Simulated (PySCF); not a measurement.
## Checking a proposed structure

A compound C4H4ClF gives the data below (simulated from a calculation) and was assigned the structure `C=C=C[C@H](F)Cl`.

13C{1H} NMR (computed): δ 125.2 (C), 116.9 (CH), 107.4 (CH), 11.7 (CH2).

1H NMR (400 MHz, computed): δ 7.33 (m, 1H), 7.31 (m, 1H), 1.37 (m, 1H), 1.33 (m, 1H).

How the numbers were obtained: geometry: GFN2-xTB, shielding tensors at PBE0/pcSseg-1 (GIAO), in PySCF 2.14.0 with density-fitted response routines (gas phase, non-relativistic, one computed conformer).

References, each an isolated molecule treated in the same way: TMS for 1H, 13C.

Question: Compare with the shifts computed for the proposed structure, pairing carbons in order of shift.

Answer: Mapped SMILES: `[CH2:1]=[C:2]=[CH:3][C@H:4]([F:5])[Cl:6]`; H(Xn) means a hydrogen on atom n.

```json
{"atom": "C2", "computed for proposal": "219.9", "given list": "125.2", "difference": "+94.7"}
{"atom": "C4", "computed for proposal": "111.6", "given list": "116.9", "difference": "-5.3"}
{"atom": "C3", "computed for proposal": "98.6", "given list": "107.4", "difference": "-8.8"}
{"atom": "C1", "computed for proposal": "83.5", "given list": "11.7", "difference": "+71.8"}
```

The rms difference is 59.6 ppm and the largest +94.7 ppm at C2 (central carbon of an allene). The proposal doesn't fit.

Question: Which isomer fits?

Answer: SMILES C1=C([C@H](F)Cl)C1.

- Carbon types of the structure: 1 × C, 2 × CH, 1 × CH2, which accounts for all hydrogens.
- δC 125.2: fully substituted alkene carbon; the olefinic region.
- δC 116.9: alkene CH; the olefinic region.
- δC 107.4: allylic sp3 CH bonded to Cl and F; 2 electronegative neighbours deshield it.
- δH 7.33: hydrogen on an allylic sp3 CH bonded to Cl and F; its carbon carries Cl and F, an electronegative neighbour.

The shifts were computed for this structure.

Carbons that carry Cl, above all several Cl atoms, come out too deshielded, partly because spin–orbit coupling is missing. Splittings by 19F in the carbon and heteronuclear signals aren't shown, as no couplings were computed. Shifts are as computed. Against solution values, carbons near 30 ppm lie about +3 ppm off and those near 130 ppm about +5 ppm; carbons on Cl a further +6 ppm. Of 1309 compounds with measured shifts, 239 miss one by over three times the rms of a fit or turn the order of signals round; such compounds aren't used in these exercises. No couplings were computed; multiplicities are counted from neighbouring protons, with m where these are inequivalent, close in shift, in a saturated or five-membered ring or joined by F or P, and br s for small geminal =CH2 splittings.

Of two timed runs behind this (PBE0/pcSseg-1 NMR shielding; inputs of 10 atoms), the shorter took 9.9 s of wall time and the longer 11 s, on one thread of Intel Xeon Platinum 8488C (where recorded). Some hosts were shared with other jobs, which can slow a run.
